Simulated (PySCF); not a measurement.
# Which proton of 1-pentyne is most acidic?

Molecule: 1-pentyne, `C#CCCC` (C5H8). Atom numbers as in the mapped SMILES `[CH:1]#[C:2][CH2:3][CH2:4][CH3:5]`.

These are calculated values, ωB97X-D3(BJ)/ma-def2-TZVP in PySCF (grid level 2) at geometries from PBE0-D3(BJ)/ma-def2-SVP. The prefix ma- adds one diffuse s and one diffuse p function on all atoms but H. Thermal corrections: PBE0-D3(BJ)/ma-def2-SVP frequencies, unscaled, ideal gas at 298.15 K and 1 bar, quasi-RRHO entropy.

```
                   site      product  ΔH(acid) / kJ/mol  ΔG(acid) / kJ/mol  gas share  above best in 1,4-dioxane / kJ/mol
     C1 (alkyne carbon)    [C-]#CCCC               1604               1571     96.0 %                                 0.0
C3 (propargylic carbon)   C#C[CH-]CC               1612               1579      4.0 %                                28.2
     C5 (methyl carbon)  C#CCC[CH2-]               1728               1695    < 0.1 %                               140.6
  C4 (methylene carbon)   C#CC[CH-]C               1730               1698    < 0.1 %                               148.1
```

ΔH and ΔG refer to AH → A⁻ + H⁺ in the gas phase. Shares are Boltzmann weights among the listed products; an error of 10 kJ/mol changes a ratio about 56-fold. Sites whose products fell apart, merged with another or lost in a GFN2-xTB screen aren't listed. Values in solvent are IEF-PCM free energies relative to the most favourable product.

C1 (alkyne carbon) comes out 8 kJ/mol ahead of C3 in free energy (15.4 kJ/mol in electronic energy). That lies inside the method's error, so the order is undecided and the shares mean little.

In 1,4-dioxane the product from C1 is solvated 146 kJ/mol more strongly than the parent (electrostatics only).

Vertical detachment energies of the anions: `C#C[CH-]CC` 1.34 eV, `C#CC[CH-]C` 0.47 eV, `C#CCC[CH2-]` 0.52 eV.

Measured values (NIST Chemistry WebBook, evaluated or the median of agreeing entries): deprotonation enthalpy (ΔH) 1589 kJ/mol (computed 1604, difference 15); gas-phase acidity (ΔG) 1556 kJ/mol (computed 1571, difference 15). These are compared with the most favourable site that keeps the skeleton.

Note: the order of C1 and C3, of C5 and C4 is undecided: the gaps lie inside the method's error (some 10 kJ/mol, one structure a species).

Structures, frequencies and single points took 14 min of wall time on 1 thread of AMD EPYC 9R45 96-Core (shared host), launched as `OMP_NUM_THREADS=1 python redox_run.py task.json out`.
